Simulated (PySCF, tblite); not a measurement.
# C₄H₁₂BN: bond homolysis, part 2 of 4

tblite 0.8.0 and PySCF 2.14.0. Atoms count from 0. The steps go on from the part before.

## 8. Geometry optimisation at PBE0-D3(BJ)/def2-SVP

This step treats C2H6N radical, labelled `C[N]C` (the label fixes atoms and charge, not where charge and spin sit).

What the job is given:

```
{"job": {"xc": "PBE0", "basis": "def2-SVP", "d3": "d3bj", "grid": 1, "kind": "geom"}, "charge": 0, "multiplicity": 2}
N      0.863661     0.738203     0.017910
C      1.213427     0.778749     1.375442
C      1.748883     0.116565    -0.874686
H      1.284083     1.828340     1.690403
H      2.151714     0.262382     1.628983
H      0.391141     0.352210     1.963218
H      2.633664    -0.342090    -0.407753
H      1.200029    -0.644416    -1.443164
H      2.077677     0.855228    -1.617766
```

The program printed:

```text
step   0  E = -134.24244210  max force = 0.014989
step   1  E = -134.24360310  max force = 0.002124
step   2  E = -134.24363059  max force = 0.000226
step   3  E = -134.24367774  max force = 0.001899
step   4  E = -134.24370171  max force = 0.000927
step   5  E = -134.24373918  max force = 0.001933
step   6  E = -134.24382283  max force = 0.005422
step   7  E = -134.24377146  max force = 0.019218
step   8  E = -134.24413440  max force = 0.009942
step   9  E = -134.24438840  max force = 0.008846
step  10  E = -134.24528049  max force = 0.004556
step  11  E = -134.24539730  max force = 0.002734
step  12  E = -134.24546574  max force = 0.001859
step  13  E = -134.24547448  max force = 0.000415
optimisation converged
```

It took 32 s on 1 thread of Arm Neoverse V1, shared host.

Step by step: (the energy doesn't fall at every step)

| step | energy from step 0 (eV) | largest force component (eV/Å) |
| --- | --- | --- |
| 0 | 0.0000 | 0.7708 |
| 1 | -0.0316 | 0.1092 |
| 2 | -0.0323 | 0.0116 |
| 3 | -0.0336 | 0.0977 |
| 4 | -0.0343 | 0.0477 |
| 5 | -0.0353 | 0.0994 |
| 6 | -0.0376 | 0.2788 |
| 7 | -0.0362 | 0.9882 |
| 8 | -0.0460 | 0.5112 |
| 9 | -0.0530 | 0.4549 |
| 10 | -0.0772 | 0.2343 |
| 11 | -0.0804 | 0.1406 |
| 12 | -0.0823 | 0.0956 |
| 13 | -0.0825 | 0.0213 |

Close pairs (by a distance rule), those that changed most:

| bond | before (Å) | after (Å) | change (Å) |
| --- | --- | --- | --- |
| N0–C1 | 1.402 | 1.424 | +0.022 |
| N0–C2 | 1.402 | 1.424 | +0.022 |
| C1–H3 | 1.098 | 1.111 | +0.013 |
| C2–H8 | 1.098 | 1.111 | +0.013 |
| C1–H4 | 1.101 | 1.110 | +0.010 |
| C2–H6 | 1.101 | 1.110 | +0.010 |
| C1–H5 | 1.097 | 1.100 | +0.003 |
| C2–H7 | 1.097 | 1.100 | +0.003 |

The end geometry stands in the next job.

| at the end point | value |
| --- | --- |
| point group (found at 0.08 Å tolerance) | C2v |
| rotational constants (GHz, main isotopes) | 40.667, 9.789, 8.752 |
| dipole moment (D) | 1.77 |
| ⟨S²⟩ | 0.754 |

## 9. Single point (C₂H₆N radical): M06-2X/def2-TZVP

Geometry: PBE0-D3(BJ)/def2-SVP.

What the job is given:

```
{"job": {"kind": "sp", "xc": "M06-2X", "basis": "def2-TZVP", "grid": 3}, "charge": 0, "multiplicity": 2}
N      0.715079     0.112420     0.169741
C      1.196134     0.705515     1.371876
C      1.691726     0.114830    -0.866602
H      1.502830     1.761026     1.210467
H      2.100727     0.186356     1.753163
H      0.428345     0.688133     2.159909
H      2.628506    -0.393866    -0.555535
H      1.311430    -0.378572    -1.773591
H      1.989029     1.150565    -1.137015
```

The program printed:

```text
coarse grid: 30312 points
cycle   1  E = -134.4612034792  dE =  1.395e-01  |g| = 1.607e-01  |ddm| = 1.369e+00
cycle   2  E = -134.4771905520  dE = -1.599e-02  |g| = 7.840e-02  |ddm| = 2.145e-01
cycle   3  E = -134.4803151649  dE = -3.125e-03  |g| = 3.966e-02  |ddm| = 9.924e-02
cycle   4  E = -134.4812600934  dE = -9.449e-04  |g| = 1.259e-02  |ddm| = 2.830e-02
cycle   5  E = -134.4814126466  dE = -1.526e-04  |g| = 4.462e-03  |ddm| = 1.658e-02
cycle   6  E = -134.4814312248  dE = -1.858e-05  |g| = 1.640e-03  |ddm| = 5.592e-03
cycle   7  E = -134.4814331525  dE = -1.928e-06  |g| = 3.912e-04  |ddm| = 1.879e-03
final grid: 100992 points
cycle   8  E = -134.4820743344  dE = -5.268e-06  |g| = 9.017e-04  |ddm| = 5.302e-03
cycle   9  E = -134.4820744748  dE = -1.404e-07  |g| = 7.760e-04  |ddm| = 9.306e-04
cycle  10  E = -134.4820747275  dE = -2.527e-07  |g| = 9.144e-05  |ddm| = 4.159e-04
cycle  11  E = -134.4820747324  dE = -4.944e-09  |g| = 5.046e-05  |ddm| = 1.240e-04
converged SCF energy = -134.4820747324
```

Wall time 15 s (1 thread of Arm Neoverse V1, shared host).

## 10. Optimising the geometry with GFN2-xTB

This step treats C₄H₁₁BN radical, labelled `[CH2]N(C)B(C)C` (the label fixes atoms and charge, not where charge and spin sit).

What the job is given:

```
{"job": {"kind": "relax", "xc": "GFN2-xTB", "basis": "xTB"}, "charge": 0, "multiplicity": 2}
C     -1.083000    -0.786400    -1.500500
B     -0.682100    -0.170600    -0.106700
C     -1.774500    -0.075200     1.034000
N      0.663300     0.235200     0.113100
C      1.172900     0.767900     1.376900
C      1.684700     0.118600    -0.881700
H     -2.164900    -1.044600    -1.531500
H     -0.914100    -0.055100    -2.311700
H     -0.517400    -1.695900    -1.748900
H     -1.526500     0.395300     1.992600
H     -2.662600     0.481200     0.615900
H     -2.182500    -1.087000     1.250300
H      1.975900     0.145700     1.794300
H      0.395400     0.845700     2.112800
H      2.519900    -0.505900    -0.530300
H      1.293700    -0.300000    -1.781900
H      2.128300     1.118300    -1.099800
```

The program printed:

```text
step      E/eV     max force
  0    -496.93334    3.005
  1    -497.16157    1.527
  2    -497.22686    0.939
  3    -497.27527    0.632
  4    -497.31269    0.444
  5    -497.32889    0.318
  6    -497.34016    0.321
  7    -497.35270    0.320
  8    -497.36394    0.334
  9    -497.37536    0.277
 10    -497.38809    0.323
 11    -497.40271    0.320
 12    -497.41489    0.210
 13    -497.42205    0.202
 14    -497.42608    0.170
 15    -497.42938    0.225
 16    -497.43295    0.235
 17    -497.43812    0.180
 18    -497.44726    0.196
 19    -497.45125    0.154
 20    -497.45811    0.190
 21    -497.46333    0.175
 22    -497.46779    0.174
 23    -497.47045    0.123
 24    -497.47263    0.134
 25    -497.47429    0.104
 26    -497.47541    0.103
 27    -497.47619    0.091
 28    -497.47704    0.076
 29    -497.47776    0.080
 30    -497.47833    0.044
 31    -497.47861    0.039
 32    -497.47883    0.037
 33    -497.47913    0.046
 34    -497.47936    0.035
 35    -497.47948    0.023
 36    -497.47955    0.019
 37    -497.47960    0.019
 38    -497.47965    0.016
 39    -497.47967    0.010
 40    -497.47969    0.010
 41    -497.45322    0.851
 42    -497.47672    0.422
 43    -497.48464    0.281
 44    -497.48583    0.170
 45    -497.48658    0.061
 46    -497.48666    0.033
 47    -497.48675    0.020
 48    -497.48679    0.027
 49    -497.48691    0.043
 50    -497.48704    0.040
 51    -497.48722    0.032
 52    -497.48742    0.036
 53    -497.48762    0.038
 54    -497.48779    0.032
 55    -497.48792    0.027
 56    -497.48803    0.028
 57    -497.48817    0.028
 58    -497.48833    0.034
 59    -497.48849    0.029
 60    -497.48863    0.030
 61    -497.48878    0.032
 62    -497.48896    0.034
 63    -497.48922    0.047
 64    -497.48957    0.049
 65    -497.49006    0.054
 66    -497.49089    0.090
 67    -497.49228    0.131
 68    -497.49442    0.152
 69    -497.49548    0.266
 70    -497.49708    0.150
 71    -497.50027    0.110
 72    -497.50120    0.088
 73    -497.50259    0.099
 74    -497.50345    0.079
 75    -497.50414    0.129
 76    -497.50501    0.039
 77    -497.50530    0.039
 78    -497.50576    0.038
 79    -497.50607    0.032
 80    -497.50631    0.034
 81    -497.50640    0.032
 82    -497.50656    0.028
 83    -497.50677    0.038
 84    -497.50699    0.039
 85    -497.50715    0.031
 86    -497.50724    0.033
 87    -497.50733    0.031
 88    -497.50744    0.028
 89    -497.50758    0.029
 90    -497.50769    0.027
 91    -497.50779    0.025
 92    -497.50788    0.025
 93    -497.50797    0.022
 94    -497.50804    0.020
 95    -497.50811    0.022
 96    -497.50821    0.023
 97    -497.50833    0.025
 98    -497.50844    0.022
 99    -497.50851    0.018
100    -497.50856    0.018
101    -497.50864    0.024
102    -497.50872    0.022
103    -497.50881    0.022
104    -497.50890    0.024
105    -497.50898    0.024
106    -497.50909    0.027
107    -497.50921    0.032
108    -497.50926    0.027
109    -497.50937    0.029
110    -497.50944    0.030
111    -497.50959    0.028
112    -497.50967    0.030
113    -497.50979    0.032
114    -497.50989    0.032
115    -497.51002    0.032
116    -497.51013    0.025
117    -497.51020    0.017
118    -497.51024    0.013
119    -497.51027    0.013
120    -497.51029    0.013
121    -497.51031    0.011
122    -497.51032    0.013
123    -497.51034    0.014
124    -497.51036    0.015
125    -497.51039    0.014
126    -497.51042    0.012
127    -497.51044    0.015
128    -497.51046    0.014
129    -497.51048    0.011
130    -497.51051    0.011
131    -497.51053    0.010
132    -497.51055    0.010
```

Relaxation path: (not every step is listed) (the energy doesn't fall at every step)

| step | energy from step 0 (eV) | largest force (eV/Å) |
| --- | --- | --- |
| 0 | 0.0000 | 3.0047 |
| 1 | -0.2282 | 1.5274 |
| 2 | -0.2935 | 0.9391 |
| 3 | -0.3419 | 0.6321 |
| 4 | -0.3793 | 0.4439 |
| 5 | -0.3956 | 0.3182 |
| 6 | -0.4068 | 0.3208 |
| 7 | -0.4194 | 0.3196 |
| 8 | -0.4306 | 0.3336 |
| 19 | -0.5179 | 0.1538 |
| 30 | -0.5450 | 0.0435 |
| 41 | -0.5199 | 0.8508 |
| 52 | -0.5541 | 0.0363 |
| 63 | -0.5559 | 0.0465 |
| 74 | -0.5701 | 0.0795 |
| 85 | -0.5738 | 0.0315 |
| 96 | -0.5749 | 0.0226 |
| 107 | -0.5759 | 0.0317 |
| 118 | -0.5769 | 0.0134 |
| 127 | -0.5771 | 0.0146 |
| 128 | -0.5771 | 0.0137 |
| 129 | -0.5771 | 0.0111 |
| 130 | -0.5772 | 0.0108 |
| 131 | -0.5772 | 0.0105 |
| 132 | -0.5772 | 0.0102 |

Close pairs (by a distance rule), those that changed most:

| bond | before (Å) | after (Å) | change (Å) |
| --- | --- | --- | --- |
| N3–C4 | 1.463 | 1.359 | -0.105 |
| C2–H10 | 1.128 | 1.087 | -0.041 |
| C4–H12 | 1.098 | 1.072 | -0.026 |
| C0–H6 | 1.113 | 1.087 | -0.026 |
| C5–H16 | 1.115 | 1.092 | -0.023 |
| C2–H11 | 1.112 | 1.090 | -0.022 |
| N3–C5 | 1.431 | 1.452 | +0.021 |
| C0–B1 | 1.576 | 1.593 | +0.018 |

The final coordinates are the input of the step that follows.

## 11. Harmonic vibrations with GFN2-xTB

What the job is given:

```
{"job": {"kind": "ir", "xc": "GFN2-xTB", "basis": "xTB"}, "charge": 0, "multiplicity": 2}
C     -1.111096    -0.686631    -1.581055
B     -0.704952    -0.209555    -0.115956
C     -1.809252    -0.078387     1.022844
N      0.645606     0.103675     0.187817
C      1.082100     0.487165     1.415846
C      1.704242     0.022681    -0.802464
H     -2.158270    -0.973668    -1.634602
H     -0.965846     0.099518    -2.323222
H     -0.530390    -1.546005    -1.916099
H     -1.844620     0.928449     1.438153
H     -2.807861    -0.310463     0.661405
H     -1.608878    -0.748952     1.858480
H      2.120190     0.709691     1.567092
H      0.390701     0.561643     2.226143
H      2.381169    -0.802658    -0.566353
H      1.289149    -0.138269    -1.791651
H      2.284603     0.947975    -0.810717
```

The program printed:

```text
mode    cm-1     km/mol
  1     -45.6      0.03
  2      77.8      0.17
  3     148.7      1.42
  4     160.0      0.10
  5     262.5      0.26
  6     266.4      0.05
  7     320.5      0.52
  8     360.7      7.74
  9     402.5     37.86
 10     424.8      0.43
 11     440.1      0.02
 12     454.7      0.81
 13     668.6      1.24
 14     765.0      0.11
 15     852.3      2.30
 16     873.8      1.25
 17     916.2     98.54
 18     991.3      2.93
 19    1053.2      6.56
 20    1102.0      0.75
 21    1135.1     77.14
 22    1148.4    106.56
 23    1293.5     94.72
 24    1380.6     38.63
 25    1393.1     24.58
 26    1401.6      0.74
 27    1414.0     13.03
 28    1430.8      5.93
 29    1476.2      6.12
 30    1487.1      4.10
 31    1508.6      0.45
 32    1512.0      0.30
 33    1517.3      0.74
 34    1521.6      0.13
 35    2957.6     33.29
 36    2980.1     39.32
 37    2984.8     35.93
 38    2993.2     61.80
 39    3000.4     37.95
 40    3006.4     27.05
 41    3040.1      3.81
 42    3046.4     80.82
 43    3075.2     11.17
 44    3143.6     14.38
 45    3216.2     27.63
ZPE 380.712  H(298)-E 407.167  G(298)-E 294.345 kJ/mol  S 378.41 J/(mol K)
```

The strongest bands and the atoms that carry them (share of the mass-weighted mode):

| cm⁻¹ | km/mol | atoms |
| --- | --- | --- |
| 916 | 98.5 | B1 24 %, H7 14 %, H11 14 %, H9 13 % |
| 1135 | 77.1 | B1 45 %, H15 10 % |
| 1148 | 106.6 | B1 54 % |
| 1294 | 94.7 | N3 49 %, H13 16 %, B1 10 % |
| 1381 | 38.6 | H12 27 %, N3 25 %, B1 15 % |
| 2980 | 39.3 | H16 76 %, H14 19 % |
| 2993 | 61.8 | H11 57 %, H9 32 % |
| 3046 | 80.8 | H6 59 %, H10 33 % |

## 12. Optimising the geometry at PBE0-D3(BJ)/def2-SVP

This step treats C₄H₁₁BN radical, labelled `[CH2]N(C)B(C)C` (the label fixes atoms and charge, not where charge and spin sit).

Settings changed since step 11:

```diff
@@ -1,2 +1,2 @@
-{"job": {"kind": "ir", "xc": "GFN2-xTB", "basis": "xTB"}, "charge": 0, "multiplicity": 2}
+{"job": {"xc": "PBE0", "basis": "def2-SVP", "d3": "d3bj", "grid": 1, "kind": "geom"}, "charge": 0, "multiplicity": 2}
 C     -1.111096    -0.686631    -1.581055
```

The program printed:

```text
step   0  E = -238.18627124  max force = 0.014631
step   1  E = -238.18821540  max force = 0.002394
step   2  E = -238.18824886  max force = 0.000176
step   3  E = -238.18825586  max force = 0.000371
optimisation converged
```

Wall time 51 s (1 thread of Arm Neoverse V1, shared host).

The steps of the relaxation:

| step | energy from step 0 (eV) | largest force component (eV/Å) |
| --- | --- | --- |
| 0 | 0.0000 | 0.7524 |
| 1 | -0.0529 | 0.1231 |
| 2 | -0.0538 | 0.0091 |
| 3 | -0.0540 | 0.0191 |

Close pairs (by a distance rule), those that changed most:

| bond | before (Å) | after (Å) | change (Å) |
| --- | --- | --- | --- |
| C4–H13 | 1.068 | 1.086 | +0.019 |
| C4–H12 | 1.072 | 1.089 | +0.017 |
| N3–C4 | 1.359 | 1.375 | +0.016 |
| B1–N3 | 1.419 | 1.435 | +0.016 |
| C2–H11 | 1.090 | 1.105 | +0.015 |
| C2–H9 | 1.090 | 1.104 | +0.014 |
| C0–H7 | 1.091 | 1.105 | +0.014 |
| C0–H8 | 1.090 | 1.103 | +0.013 |

The next job starts from the end point, and lists it.

| at the end point | value |
| --- | --- |
| point group (found at 0.08 Å tolerance) | C1 |
| rotational constants (GHz, main isotopes) | 4.325, 3.135, 1.882 |
| dipole moment (D) | 1.20 |
| ⟨S²⟩ | 0.756 |

## 13. Single point (C₄H₁₁BN radical, [CH2]N(C)B(C)C): M06-2X/def2-TZVP

Geometry: PBE0-D3(BJ)/def2-SVP.

What the job is given:

```
{"job": {"kind": "sp", "xc": "M06-2X", "basis": "def2-TZVP", "grid": 3}, "charge": 0, "multiplicity": 2}
C     -1.124926    -0.660195    -1.590368
B     -0.722084    -0.207562    -0.123717
C     -1.802046    -0.067166     1.026516
N      0.647362     0.089468     0.184737
C      1.074816     0.467042     1.435701
C      1.704021    -0.001972    -0.807026
H     -2.187640    -0.934404    -1.654598
H     -0.955563     0.147469    -2.324897
H     -0.539259    -1.525717    -1.944287
H     -1.807925     0.950290     1.455138
H     -2.820408    -0.288635     0.677368
H     -1.583245    -0.750464     1.866283
H      2.129365     0.692146     1.590589
H      0.356923     0.543612     2.247555
H      2.418107    -0.802647    -0.550641
H      1.288909    -0.214121    -1.797229
H      2.264151     0.945658    -0.864901
```

The program printed:

```text
coarse grid: 58216 points
cycle   1  E = -238.5665406305  dE =  6.533e-01  |g| = 2.745e-01  |ddm| = 1.980e+00
cycle   2  E = -238.5856682517  dE = -1.913e-02  |g| = 2.162e-01  |ddm| = 4.258e-01
cycle   3  E = -238.6098814868  dE = -2.421e-02  |g| = 3.422e-02  |ddm| = 2.024e-01
cycle   4  E = -238.6106908948  dE = -8.094e-04  |g| = 1.892e-02  |ddm| = 4.788e-02
cycle   5  E = -238.6109002223  dE = -2.093e-04  |g| = 5.208e-03  |ddm| = 1.374e-02
cycle   6  E = -238.6109649216  dE = -6.470e-05  |g| = 3.788e-03  |ddm| = 1.280e-02
cycle   7  E = -238.6109814579  dE = -1.654e-05  |g| = 1.170e-03  |ddm| = 6.214e-03
cycle   8  E = -238.6109850469  dE = -3.589e-06  |g| = 3.641e-04  |ddm| = 3.492e-03
final grid: 192312 points
cycle   9  E = -238.6120679852  dE = -8.999e-06  |g| = 9.266e-04  |ddm| = 1.102e-02
cycle  10  E = -238.6120682286  dE = -2.435e-07  |g| = 7.490e-04  |ddm| = 1.483e-03
cycle  11  E = -238.6120684991  dE = -2.705e-07  |g| = 1.092e-04  |ddm| = 5.437e-04
cycle  12  E = -238.6120685111  dE = -1.196e-08  |g| = 7.607e-05  |ddm| = 2.361e-04
cycle  13  E = -238.6120685146  dE = -3.496e-09  |g| = 2.043e-05  |ddm| = 6.715e-05
converged SCF energy = -238.6120685146
```

It took 94 s on 1 thread of Arm Neoverse V1, shared host; peak memory 1 GiB.

## 14. Optimising the geometry with GFN2-xTB

This step treats C₃H₉BN radical, labelled `C[N]B(C)C` (the label fixes atoms and charge, not where charge and spin sit).

What the job is given:

```
{"job": {"kind": "relax", "xc": "GFN2-xTB", "basis": "xTB"}, "charge": 0, "multiplicity": 2}
C     -1.083000    -0.786400    -1.500500
B     -0.682100    -0.170600    -0.106700
C     -1.774500    -0.075200     1.034000
N      0.663300     0.235200     0.113100
C      1.692500     0.116500    -0.861600
H     -2.176300    -1.052100    -1.529200
H     -0.925100    -0.058300    -2.327700
H     -0.515000    -1.680000    -1.742700
H     -1.508200     0.391100     1.986100
H     -2.665000     0.482500     0.628100
H     -2.181000    -1.084300     1.243500
H      2.518900    -0.529600    -0.530900
H      1.288900    -0.299500    -1.786300
H      2.134500     1.110200    -1.111700
```

The program printed:

```text
step      E/eV     max force
  0    -410.72583    3.514
  1    -411.04126    1.547
  2    -411.09431    0.685
  3    -411.11529    0.397
  4    -411.13188    0.516
  5    -411.14821    0.562
  6    -411.16656    0.464
  7    -411.17877    0.393
  8    -411.19077    0.320
  9    -411.19916    0.317
 10    -411.20535    0.244
 11    -411.20992    0.179
 12    -411.21478    0.181
 13    -411.22177    0.280
 14    -411.23084    0.312
 15    -411.23934    0.305
 16    -411.24646    0.220
 17    -411.25345    0.229
 18    -411.26052    0.220
 19    -411.26764    0.215
 20    -411.27413    0.198
 21    -411.28016    0.207
 22    -411.28678    0.223
 23    -411.29472    0.223
 24    -411.30250    0.192
 25    -411.30771    0.166
 26    -411.31074    0.118
 27    -411.31271    0.093
 28    -411.31391    0.087
 29    -411.31436    0.073
 30    -411.31486    0.070
 31    -411.31521    0.065
 32    -411.31612    0.040
 33    -411.31657    0.041
 34    -411.31705    0.047
 35    -411.31734    0.044
 36    -411.31763    0.036
 37    -411.31793    0.032
 38    -411.31815    0.034
 39    -411.31832    0.042
 40    -411.31847    0.029
 41    -411.31865    0.028
 42    -411.31878    0.025
 43    -411.31890    0.024
 44    -411.31899    0.023
 45    -411.31908    0.020
 46    -411.31917    0.018
 47    -411.31923    0.015
 48    -411.31928    0.015
 49    -411.31932    0.013
 50    -411.31936    0.011
 51    -411.31938    0.009
 52    -411.28385    0.885
 53    -411.31009    0.441
 54    -411.31876    0.285
 55    -411.31992    0.190
 56    -411.32070    0.125
 57    -411.32080    0.061
 58    -411.32084    0.028
 59    -411.32088    0.016
 60    -411.32089    0.012
 61    -411.32089    0.011
 62    -411.32090    0.007
```

Relaxation path: (not every step is listed) (the energy doesn't fall at every step)

| step | energy from step 0 (eV) | largest force (eV/Å) |
| --- | --- | --- |
| 0 | 0.0000 | 3.5139 |
| 1 | -0.3154 | 1.5475 |
| 2 | -0.3685 | 0.6850 |
| 3 | -0.3895 | 0.3970 |
| 4 | -0.4061 | 0.5157 |
| 5 | -0.4224 | 0.5620 |
| 6 | -0.4407 | 0.4641 |
| 7 | -0.4529 | 0.3927 |
| 8 | -0.4649 | 0.3200 |
| 12 | -0.4890 | 0.1808 |
| 16 | -0.5206 | 0.2198 |
| 20 | -0.5483 | 0.1985 |
| 24 | -0.5767 | 0.1923 |
| 28 | -0.5881 | 0.0868 |
| 32 | -0.5903 | 0.0403 |
| 36 | -0.5918 | 0.0365 |
| 40 | -0.5926 | 0.0286 |
| 44 | -0.5932 | 0.0227 |
| 48 | -0.5935 | 0.0152 |
| 52 | -0.5580 | 0.8848 |
| 56 | -0.5949 | 0.1249 |
| 57 | -0.5950 | 0.0608 |
| 58 | -0.5950 | 0.0277 |
| 59 | -0.5951 | 0.0156 |
| 60 | -0.5951 | 0.0122 |
| 61 | -0.5951 | 0.0109 |
| 62 | -0.5951 | 0.0073 |

Distances of close pairs at the start and the end, largest changes first:

| bond | before (Å) | after (Å) | change (Å) |
| --- | --- | --- | --- |
| B1–N3 | 1.422 | 1.311 | -0.112 |
| C0–B1 | 1.576 | 1.630 | +0.054 |
| C0–H5 | 1.125 | 1.084 | -0.041 |
| C2–H9 | 1.126 | 1.086 | -0.040 |
| N3–C4 | 1.422 | 1.384 | -0.038 |
| B1–C2 | 1.582 | 1.613 | +0.031 |
| C0–H6 | 1.113 | 1.085 | -0.028 |
| C2–H10 | 1.108 | 1.086 | -0.022 |

The next job starts from the end point, and lists it.

## 15. Infrared spectrum with GFN2-xTB

What the job is given:

```
{"job": {"kind": "ir", "xc": "GFN2-xTB", "basis": "xTB"}, "charge": 0, "multiplicity": 2}
C     -1.454648    -0.918046    -1.623360
B     -0.716235    -0.274890    -0.320190
C     -1.660978    -0.072320     0.971597
N      0.557423     0.034442    -0.337476
C      1.874079     0.234600    -0.715489
H     -2.532723    -0.902590    -1.508620
H     -1.187187    -0.371525    -2.522076
H     -1.131702    -1.947788    -1.744302
H     -1.106531     0.332984     1.811362
H     -2.475175     0.607235     0.735686
H     -2.095830    -1.022065     1.270000
H      2.554231    -0.365138    -0.098528
H      2.025740    -0.066397    -1.763299
H      2.147007     1.293883    -0.634780
```

The program printed:

```text
mode    cm-1     km/mol
  1     -58.7      0.10
  2      38.1      1.80
  3      60.6      8.30
  4      96.1      0.87
  5     165.7      8.03
  6     259.9      1.93
  7     345.0      7.30
  8     355.0      7.52
  9     636.5      0.63
 10     782.6      0.64
 11     839.1      0.81
 12     859.5      0.71
 13     889.5     85.57
 14     949.4     20.68
 15    1046.3      8.48
 16    1095.0     19.22
 17    1106.5      1.65
 18    1319.2     10.33
 19    1338.4     14.18
 20    1378.0      2.79
 21    1437.7      6.06
 22    1457.4     16.90
 23    1483.3      2.44
 24    1484.9      2.54
 25    1491.5      0.65
 26    1492.6      3.37
 27    1736.0      2.33
 28    2837.9     22.44
 29    2894.2     51.42
 30    2915.5     60.14
 31    3034.8     27.86
 32    3038.7     19.16
 33    3040.8     44.44
 34    3048.3     32.34
 35    3056.8     32.03
 36    3059.9     43.07
ZPE 305.822  H(298)-E 330.554  G(298)-E 220.437 kJ/mol  S 369.33 J/(mol K)
```

Hardware: 1 thread of Arm Neoverse V1, shared host.

The strongest bands and the atoms that carry them (share of the mass-weighted mode):

| cm⁻¹ | km/mol | atoms |
| --- | --- | --- |
| 890 | 85.6 | B1 20 %, H10 17 %, H9 15 %, H7 15 % |
| 2894 | 51.4 | H13 47 %, H11 44 % |
| 2916 | 60.1 | H11 47 %, H13 44 % |
| 3035 | 27.9 | H9 61 %, H10 27 % |
| 3041 | 44.4 | H7 86 % |
| 3048 | 32.3 | H6 90 % |
| 3057 | 32.0 | H8 74 %, H5 17 % |
| 3060 | 43.1 | H5 71 %, H8 19 % |

(Part 2 of 4 ends here.)
